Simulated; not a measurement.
Born–Oppenheimer molecular dynamics of FH₇Si₂ (10 atoms, charge 0, multiplicity 1). It starts from a rough guess of a transition structure, not a stationary point.

These are results of UKS BLYP-D4/STO-3G, not measurements.

```json
{
  "ensemble": "NVE (velocity Verlet)",
  "time step": "0.5 fs",
  "steps asked": "150",
  "starting velocities drawn for": "1000 K",
  "seed": "41777"
}
```

Frames 5 fs apart, positions in Å.

Velocities at 15.0 fs (Å/ps):

```
Si -4.17 1.35 0.64
F 10.63 -4.36 0.56
H -18.52 19.51 -14.01
H -30.00 33.62 -35.30
Si -4.60 0.00 -0.09
H 37.68 6.92 -96.56
H 10.38 0.28 92.95
H -4.34 -1.82 -14.52
H 21.73 9.89 40.29
H 27.06 -23.78 1.20
```

```xyz
10
Properties=species:S:1:pos:R:3 time_fs=15.0 energy_less_start_eV=-0.591 T=1570
Si -0.130 -0.776 0.219
F 1.690 -0.756 -0.557
H -0.196 -1.756 -0.831
H -1.524 -1.096 0.646
Si -0.718 1.237 -0.449
H 2.494 -0.738 0.012
H 0.471 -0.965 1.658
H -0.497 2.191 0.611
H -0.079 1.713 -1.623
H -2.064 1.211 -0.664
10
Properties=species:S:1:pos:R:3 time_fs=20.0 energy_less_start_eV=-0.162 T=1158
Si -0.161 -0.775 0.237
F 1.744 -0.777 -0.563
H -0.210 -1.707 -0.923
H -1.604 -0.945 0.528
Si -0.732 1.239 -0.446
H 2.811 -0.688 -0.348
H 0.469 -0.936 1.748
H -0.518 2.235 0.586
H 0.075 1.812 -1.541
H -2.209 1.107 -0.736
10
Properties=species:S:1:pos:R:3 time_fs=25.0 energy_less_start_eV=-0.239 T=1237
Si -0.208 -0.782 0.269
F 1.829 -0.798 -0.575
H -0.080 -1.669 -0.886
H -1.608 -0.943 0.580
Si -0.742 1.253 -0.447
H 2.772 -0.641 -0.654
H 0.419 -0.918 1.369
H -0.604 2.287 0.612
H 0.124 1.864 -1.502
H -2.200 1.113 -0.846
10
Properties=species:S:1:pos:R:3 time_fs=30.0 energy_less_start_eV=-0.570 T=1554
Si -0.279 -0.786 0.278
F 1.915 -0.823 -0.592
H 0.071 -1.704 -0.769
H -1.638 -1.143 0.782
Si -0.749 1.279 -0.449
H 2.907 -0.507 -0.928
H 0.755 -1.017 1.571
H -0.775 2.242 0.607
H 0.052 1.823 -1.458
H -2.007 1.222 -0.983
10
Properties=species:S:1:pos:R:3 time_fs=35.0 energy_less_start_eV=-0.909 T=1880
Si -0.344 -0.795 0.306
F 2.025 -0.842 -0.620
H 0.119 -1.822 -0.693
H -1.529 -1.396 0.965
Si -0.749 1.307 -0.447
H 2.756 -0.426 -1.071
H 0.712 -0.998 1.371
H -0.952 2.244 0.679
H 0.140 1.832 -1.552
H -2.125 1.322 -1.225
10
Properties=species:S:1:pos:R:3 time_fs=40.0 energy_less_start_eV=-0.926 T=1891
Si -0.407 -0.818 0.337
F 2.132 -0.863 -0.645
H -0.018 -1.810 -0.591
H -1.397 -1.554 1.074
Si -0.763 1.338 -0.457
H 2.752 -0.244 -1.301
H 0.663 -0.832 1.186
H -1.041 2.227 0.673
H 0.220 1.788 -1.420
H -1.942 1.380 -1.233
10
Properties=species:S:1:pos:R:3 time_fs=45.0 energy_less_start_eV=-0.627 T=1608
Si -0.474 -0.838 0.360
F 2.253 -0.874 -0.682
H -0.180 -1.837 -0.701
H -1.431 -1.594 1.211
Si -0.780 1.359 -0.463
H 2.560 -0.243 -1.341
H 0.914 -0.632 1.346
H -1.031 2.239 0.631
H 0.406 1.770 -1.189
H -1.942 1.420 -1.336
10
Properties=species:S:1:pos:R:3 time_fs=50.0 energy_less_start_eV=-0.766 T=1738
Si -0.518 -0.853 0.394
F 2.371 -0.889 -0.715
H -0.336 -1.760 -0.771
H -1.493 -1.453 1.296
Si -0.798 1.365 -0.466
H 2.448 -0.142 -1.488
H 0.598 -0.570 1.127
H -1.008 2.337 0.655
H 0.586 1.763 -0.969
H -1.976 1.482 -1.489
10
Properties=species:S:1:pos:R:3 time_fs=55.0 energy_less_start_eV=-0.858 T=1827
Si -0.576 -0.855 0.412
F 2.491 -0.894 -0.758
H -0.456 -1.656 -0.726
H -1.598 -1.252 1.350
Si -0.819 1.362 -0.465
H 2.290 -0.218 -1.450
H 0.706 -0.574 1.149
H -1.028 2.336 0.566
H 0.512 1.686 -0.780
H -1.707 1.572 -1.474
10
Properties=species:S:1:pos:R:3 time_fs=60.0 energy_less_start_eV=-0.634 T=1614
Si -0.635 -0.830 0.428
F 2.610 -0.902 -0.798
H -0.532 -1.772 -0.770
H -1.735 -1.109 1.389
Si -0.834 1.343 -0.444
H 2.159 -0.232 -1.470
H 0.840 -0.720 1.203
H -1.168 2.361 0.547
H 0.583 1.641 -0.786
H -1.620 1.712 -1.732
10
Properties=species:S:1:pos:R:3 time_fs=65.0 energy_less_start_eV=-0.804 T=1778
Si -0.681 -0.793 0.443
F 2.728 -0.905 -0.845
H -0.651 -1.811 -0.573
H -1.775 -1.028 1.340
Si -0.843 1.323 -0.429
H 2.056 -0.345 -1.377
H 0.459 -0.991 1.019
H -1.342 2.344 0.545
H 0.570 1.607 -0.807
H -1.448 1.690 -1.732
10
Properties=species:S:1:pos:R:3 time_fs=70.0 energy_less_start_eV=-0.795 T=1767
Si -0.746 -0.751 0.444
F 2.841 -0.907 -0.891
H -0.861 -1.885 -0.450
H -1.855 -0.997 1.355
Si -0.844 1.308 -0.416
H 2.020 -0.457 -1.284
H 0.605 -1.275 1.184
H -1.447 2.214 0.478
H 0.494 1.623 -0.713
H -1.385 1.512 -1.682
```

Of the whole run (75 fs, mean temperature of the second half 1718 K): The conserved energy stayed within 0.76 meV per atom of its start (net change -0.07 meV per atom), so the integration is sound. The system heated up, since it started high on the potential surface and ran downhill. A run of 0.075 ps of so small a system gives no equilibrium averages. The orbitals stay closed-shell, which can raise the energy where a bond breaks towards radicals; this wasn't checked here. Limits of this set-up: minimal basis.

Run time: 7.7 min on 1 thread of Arm Neoverse N1 (shared host), peak memory 0.11 GiB.
